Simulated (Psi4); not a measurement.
# CH4N (SMILES [CH2]N): UTPSSh/def2-TZVP

What is the vertical ionisation energy of CH4N at UTPSSh/def2-TZVP? 

The results are computed with Psi4 1.11.

### Step 1. The system as given

CH4N: 6 atoms, total charge 0, spin state doublet. SMILES: `[CH2]N`. The shape is that of a PBE0-D4/def2-TZVP optimisation. This is one conformer, not always the lowest.

Bond lengths: C1–N2 1.386 Å, C1–H3 1.082 Å, C1–H4 1.082 Å, N2–H5 1.008 Å, N2–H6 1.008 Å. Angles: C1–N2–H5 115.5°, C1–N2–H6 115.5°, N2–C1–H3 116.9°, N2–C1–H4 116.8°, H5–N2–H6 111.4°, H3–C1–H4 118.6°.

### Step 2. Energy and gradient at UTPSSh/def2-TZVP

File job.py:

```python
import psi4

psi4.set_memory(1600000000)
psi4.set_num_threads(1)
psi4.core.set_output_file('output.dat', False)

mol = psi4.geometry("""
0 2
C
N 1 1.385935
H 1 1.081572 2 116.85026
H 1 1.081657 3 118.6231 2 148.51794
H 2 1.007927 1 115.47865 3 -171.65663
H 2 1.007912 5 111.37855 1 -134.28118
symmetry c1
no_reorient
no_com
""")

psi4.set_options({
    'basis': 'def2-TZVP',
    'reference': 'uks',
    'puream': True,
    'e_convergence': 1e-09,
    'd_convergence': 1e-08,
    'scf_type': 'pk',
    'dft_radial_points': 99,
    'dft_spherical_points': 590,
    'maxiter': 100,
})

e_tot = psi4.gradient("TPSSH")
print('gradient / Eh bohr^-1')
print(e_tot.np.round(6))
for k, v in sorted(psi4.core.scalar_variables().items()):
    print(f'{k:45s} {v:18.10f}')
```

Command:

```
$ python job.py
```

output.dat, shortened:

```text
[...]
  Running in c1 symmetry.
[...]
  Nuclear repulsion =   37.294119790171010
[...]
  Multiplicity = 2
[...]
  Nalpha       = 9
  Nbeta        = 8
[...]
    Number of basis functions: 86
[...]
   @UKS iter   1:   -94.96533869545155   -2.09889e-01   9.09803e-03 ADIIS/DIIS
[...]
   @UKS iter  12:   -95.24515248037019   -6.49436e-12   5.93892e-09 DIIS
[...]
   @S^2 Observed:                7.545465966E-01
[...]
    Orbital Energies [Eh]
    ---------------------
    Alpha Occupied:
       1A    -14.255944     2A    -10.117634     3A     -0.882661
       4A     -0.626665     5A     -0.503854     6A     -0.431381
       7A     -0.365688     8A     -0.329246     9A     -0.134392
    Alpha Virtual:
      10A      0.032527    11A      0.081039    12A      0.088110
      13A      0.147492    14A      0.178551    15A      0.228912
      16A      0.238750    17A      0.278182    18A      0.299033
      19A      0.352792    20A      0.378843    21A      0.391393
      22A      0.456192    23A      0.469032    24A      0.502160
      25A      0.527743    26A      0.557947    27A      0.741960
[...]
  @UKS Final Energy:   -95.24515248037019
   => Energetics <=
    Nuclear Repulsion Energy =             37.2941197901710098
    One-Electron Energy =                -201.4509359085209326
    Two-Electron Energy =                  81.4267688192682471
    DFT Exchange-Correlation Energy =     -12.5151051812885150
    Empirical Dispersion Energy =           0.0000000000000000
    VV10 Nonlocal Energy =                  0.0000000000000000
    Total Energy =                        -95.2451524803701943
[...]
 Multipole Moments:
 ------------------------------------------------------------------------------------
     Multipole            Electronic (a.u.)      Nuclear  (a.u.)        Total (a.u.)
 ------------------------------------------------------------------------------------
 L = 1.  Multiply by 2.5417464519 to convert [e a0] to [Debye]
 Dipole X            :          0.0532758            0.1720737            0.2253495
 Dipole Y            :         -0.0145940           -0.0476843           -0.0622783
 Dipole Z            :          0.6759087           -0.2643080            0.4116007
 Magnitude           :                                                    0.4733667
[...]
  -Total Gradient:
     Atom            X                  Y                   Z
    ------   -----------------  -----------------  -----------------
       1       -0.001461341700     0.000474491017     0.007577495366
       2        0.002487422962    -0.000693322792    -0.004809328478
       3        0.000433585379    -0.000501909045    -0.000131995698
       4        0.000601851898     0.000160862907    -0.000145736378
       5       -0.000523362505     0.002109544483    -0.001238248067
       6       -0.001539315023    -0.001549345607    -0.001252651475
[...]
```

Standard output:

```text
gradient / Eh bohr^-1
[[-0.001461  0.000474  0.007577]
 [ 0.002487 -0.000693 -0.004809]
 [ 0.000434 -0.000502 -0.000132]
 [ 0.000602  0.000161 -0.000146]
 [-0.000523  0.00211  -0.001238]
 [-0.001539 -0.001549 -0.001253]]
CURRENT ENERGY                                    -95.2451524804
CURRENT REFERENCE ENERGY                          -95.2451524804
DD SOLVATION ENERGY                                 0.0000000000
DFT FUNCTIONAL TOTAL ENERGY                       -95.2451524804
DFT TOTAL ENERGY                                  -95.2451524804
DFT VV10 ENERGY                                     0.0000000000
DFT XC ENERGY                                     -12.5151051813
GRID ELECTRONS ALPHA                                8.9999999902
GRID ELECTRONS BETA                                 8.0000000156
GRID ELECTRONS TOTAL                               17.0000000058
NUCLEAR REPULSION ENERGY                           37.2941197902
ONE-ELECTRON ENERGY                              -201.4509359085
PCM POLARIZATION ENERGY                             0.0000000000
PE ENERGY                                           0.0000000000
SCF ITERATION ENERGY                              -95.2451524804
SCF ITERATIONS                                     12.0000000000
SCF TOTAL ENERGY                                  -95.2451524804
TWO-ELECTRON ENERGY                                81.4267688193
XC GRID RADIAL POINTS                              99.0000000000
XC GRID SPHERICAL POINTS                          590.0000000000
XC GRID TOTAL POINTS                           335901.0000000000
```

Run time: 1.8 min. Hardware: 1 thread of Intel Xeon Platinum 8259CL at 2.50GHz (Skylake/Cascade Lake), shared host; peak memory 1 GiB.

### Step 3. The singlet cation, same level

File input.inp:

```
memory 1.6 GB

molecule {
  1 1
  C     -0.319900    -0.571400    -0.195400
  N      0.368400     0.544400     0.254100
  H     -1.285500    -0.763000     0.252600
  H      0.275200    -1.412900    -0.523600
  H      1.200400     0.778600    -0.264400
  H     -0.196500     1.360300     0.430400
  symmetry c1
}

set basis def2-TZVP
set reference rks
set puream true
set e_convergence 1e-09
set d_convergence 1e-08
set scf_type pk
set dft_radial_points 99
set dft_spherical_points 590

e_tot, wfn = gradient('tpssh', return_wfn=True)
oeprop(wfn, 'DIPOLE', 'LOWDIN_CHARGES', 'QUADRUPOLE', title='TPSSH')
```

Command:

```
$ psi4 -n 1 input.inp input.out
```

input.out, shortened:

```text
[...]
  Running in c1 symmetry.
[...]
  Nuclear repulsion =   37.294117751154822
[...]
  Multiplicity = 1
[...]
  Nalpha       = 8
  Nbeta        = 8
[...]
    Number of basis functions: 86
[...]
   @RKS iter   1:   -94.88127115530796   -1.25822e-01   6.08542e-03 DIIS/ADIIS
[...]
   @RKS iter  10:   -94.98775444830518   -2.35900e-12   3.38732e-09 DIIS
[...]
  @RKS Final Energy:   -94.98775444830518
   => Energetics <=
    Nuclear Repulsion Energy =             37.2941177511548219
    One-Electron Energy =                -196.0428671016043722
    Two-Electron Energy =                  75.9649243719144494
    DFT Exchange-Correlation Energy =     -12.2039294697700882
    Empirical Dispersion Energy =           0.0000000000000000
    VV10 Nonlocal Energy =                  0.0000000000000000
    Total Energy =                        -94.9877544483051821
[...]
  -Total Gradient:
     Atom            X                  Y                   Z
    ------   -----------------  -----------------  -----------------
       1       -0.058428454652    -0.052257682102    -0.073539650442
       2        0.061647380320     0.065024719530     0.069474491817
       3        0.010654838197    -0.006328632839     0.010311848111
       4       -0.000791626399    -0.001582352743     0.016009150619
       5       -0.019328015993     0.002904462430    -0.004766432276
       6        0.006245453815    -0.007761174984    -0.017489705147
[...]
 Multipole Moments:
 ------------------------------------------------------------------------------------
     Multipole            Electronic (a.u.)      Nuclear  (a.u.)        Total (a.u.)
 ------------------------------------------------------------------------------------
 L = 1.  Multiply by 2.5417464519 to convert [e a0] to [Debye]
 Dipole X            :          0.0750820           -0.1709349           -0.0958529
 Dipole Y            :          0.2151760           -0.1272378            0.0879383
 Dipole Z            :         -0.0290182           -0.2373472           -0.2663654
 Magnitude           :                                                    0.2964312
 L = 2.  Multiply by 1.3450342976 to convert [e a0^2] to [Debye ang]
 Quadrupole XX       :        -22.5765815           16.9527807           -5.6238008
 Quadrupole XY       :        -12.2327311           13.3810428            1.1483117
[...]
```

Run time: 67 s. Hardware: 1 thread of Intel Xeon Platinum 8259CL at 2.50GHz (Skylake/Cascade Lake), shared host; peak memory 0.99 GiB.

### Step 4. What came out

At UTPSSh/def2-TZVP:

| quantity | value |
| --- | --- |
| doublet CH4N: total energy | -95.24515 Eh |
| doublet CH4N: dipole moment | 1.20 D |
| doublet CH4N: HOMO energy (highest over α and β) | -3.66 eV |
| doublet CH4N: LUMO energy (lowest over α and β) | -0.53 eV |
| doublet CH4N: ⟨S²⟩ | 0.755 |
| doublet CH4N: largest force on an atom | 0.398 eV/Å |
| singlet cation: total energy | -94.98775 Eh |
| singlet cation: HOMO energy | -16.97 eV |
| singlet cation: LUMO energy | -10.29 eV |
| singlet cation: HOMO–LUMO gap | 6.68 eV |
| singlet cation: largest force on an atom | 5.830 eV/Å |
| vertical ionisation energy (to the singlet cation) | 7.004 eV |

In words: The vertical ionisation energy comes to 7.00 eV (162 kcal/mol). The largest force (doublet CH4N) is 0.40 eV/Å: the shape isn't a stationary point for this species at this level. 
